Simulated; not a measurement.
The input, for the program:

```yaml
crystal:
  periodic: [false, false, false]
  atoms:
    - {symbol: Al, position_ang: [0.000000, 0.035852, 0.633310]}
    - {symbol: N, position_ang: [0.000000, -0.103485, -1.098520]}
    - {symbol: H, position_ang: [0.000000, 0.478347, -1.687634]}
basis:
  gaussian: {orbitals: "6-31++G**"}
magnetization: {spin_polarized: true, initial_magnetization: 1}
hamiltonian: {pseudopotentials: {relativity: scalar}}
correlation: {method: mp2, electrons: valence}
accuracy: high
output: {forces: true}
```

```sh
$ dft run in.yaml --threads 1 --pin off --events-out ev --progress --plain --max-ram 2393MiB
```

The program prints:

```
848 factors; integrals over basis functions are off by at most 3.8e-9 eV
mean field evaluation 1: about -8080.4184 eV, gradient 3.8e1 eV
mean field evaluation 2: about -8080.4383 eV, gradient 3.8e1 eV
mean field evaluation 4: about -8088.0543 eV, gradient 4.4e0 eV
mean field evaluation 8: about -8088.7122 eV, gradient 1.7e0 eV
mean field evaluation 16: about -8089.1657 eV, gradient 9.8e-4 eV
mean field evaluation 32: about -8089.1995 eV, gradient 1.8e-2 eV
mean field evaluation 64: about -8089.1666 eV, gradient 1.1e-3 eV
mean field evaluation 96: about -8089.0171 eV, gradient 3.8e0 eV
mean field evaluation 128: about -8089.1981 eV, gradient 8.7e-2 eV
mean field evaluation 160: about -8082.3583 eV, gradient 1.2e1 eV
mean field evaluation 192: about -8085.0630 eV, gradient 6.4e0 eV
mean field evaluation 224: about -8089.1384 eV, gradient 4.7e-1 eV
mean field -8089.19948897 eV, -297.2725981635 hartree, gradient 2.8e-8 eV, S^2 0.928925; 14 other end points of the search recorded, 0 dependent functions left out
6 core orbitals not correlated: weight in the atoms' cores, before any rotation towards them, 1.000 or more for the frozen orbitals, at most 0.000 for the correlated occupied ones
reference -8089.19948897 eV, -297.2725981635 hartree; 5, 4 occupied and 37, 38 virtual orbitals, 848 factors
second order -4.76604028 eV of doubles, -0.00000000 eV of singles
the calculation of the forces begins
Total energy: -8093.96552925 eV, -297.4477469132 hartree
Relativity: scalar
Atom 0 at     0.000000     0.035852     0.633310 Å, force    -0.000000    -0.145118     1.943474 eV/Å
Atom 1 at     0.000000    -0.103485    -1.098520 Å, force     0.000000   -11.019590    10.258338 eV/Å
Atom 2 at     0.000000     0.478347    -1.687634 Å, force    -0.000000    11.164709   -12.201812 eV/Å
Dipole moment:     0.170405     0.153330    -0.040097 e Å
```

Forces (eV/Å):
```
Al    0.000  -0.145   1.943
N     0.000 -11.020  10.258
H     0.000  11.165 -12.202
```

Ran on 1 thread of Arm Neoverse V1, shared host: 3.7 s wall, 0.11 GiB peak host memory.
